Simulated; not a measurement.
Input:

Input:
```yaml
crystal:
  periodic: [false, false, false]
  atoms:
    - {symbol: C, position_ang: [0.00150420, 0.06782275, 0.35234476]}
    - {symbol: H, position_ang: [0.00420647, -0.06617570, 1.47074893]}
    - {symbol: C, position_ang: [0.00836434, 1.49076899, -0.15367575]}
    - {symbol: H, position_ang: [-0.87400686, 2.03508487, 0.22502747]}
    - {symbol: H, position_ang: [0.89948318, 2.02456257, 0.21948169]}
    - {symbol: C, position_ang: [1.24463462, -0.68990047, -0.13394913]}
    - {symbol: H, position_ang: [1.26512854, -0.68733128, -1.22899581]}
    - {symbol: H, position_ang: [2.15557123, -0.18983784, 0.21049222]}
    - {symbol: H, position_ang: [1.26778541, -1.72832745, 0.23041004]}
    - {symbol: C, position_ang: [-1.25354649, -0.67507850, -0.12613720]}
    - {symbol: H, position_ang: [-1.28085629, -0.67222569, -1.22103440]}
    - {symbol: H, position_ang: [-1.28673820, -1.71317120, 0.23839815]}
    - {symbol: H, position_ang: [-2.15631350, -0.16425497, 0.22397568]}
basis:
  gaussian:
    orbitals: def2-TZVPD
hamiltonian:
  xc: {name: CAM-B3LYP}
total_charge: -1
output: {forces: true}
```

**Question.** What final total energy does it print?

**Answer.** -157.73785 Eh (CAM-B3LYP/def2-TZVPD). The basis has 229 functions.

It need not be the lowest isomer of its formula. Whether it binds its extra electron was not tested at this geometry.
